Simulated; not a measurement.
# Ligand exchange: C5H11Cl + BH2(CH3) → C5H12 + BH(CH3)Cl

Gas-phase species: C5H11Cl (1-chloro-3-methylbutane) `CC(C)CCCl`, singlet; BH2(CH3), singlet; C5H12 (isopentane) `CCC(C)C`, singlet; BH(CH3)Cl, singlet. The partners trade Cl for H: C–Cl and B–H bonds give way to C–H and B–Cl.

Shapes, held fixed at every level: PBE0-D4/def2-TZVP. Flexible molecules stand in one conformer, not always the lowest. Programs: an electronic-structure code. Electronic energies: no zero-point or thermal term.

```tsv
level	kind	ΔE (kJ/mol)	less CCSD(T)/CBS estimate
HF/def2-SVP	Hartree–Fock	-170.7	-11.0
SPW92/def2-TZVPP	LDA	-165.8	-6.1
PBE-D4/def2-TZVPP	GGA	-162.2	-2.5
B3LYP-D4/def2-TZVPP	global hybrid	-159.1	+0.6
r2SCAN0-D4/def2-TZVPP	global hybrid	-165.1	-5.4
CCSD/def2-SVP	coupled cluster or CI	-175.0	-15.3
CCSD(T)/CBS estimate	coupled cluster or CI	-159.7	0.0
```

The highest level, CCSD(T)/CBS estimate, gives ΔE = -159.7 kJ/mol; the levels span -175.0 to -159.1. The column of differences is taken from that level and isn't an error. No measured value is set beside it here. The CBS estimate extrapolates MP2 from def2-TZVPP and def2-QZVPP and adds CCSD(T) − MP2 in the triple-zeta set, cores frozen.

Timing: 30 timed runs behind this (inputs of 7 to 17 atoms) needed 0.71 to 52 s of wall time each (median 9.3 s), on 2 threads of AMD EPYC 7R13 (where recorded), plus one NVIDIA H100 GPU for 15 of the runs. Some hosts and some GPUs were shared with other jobs. The program was a development build.
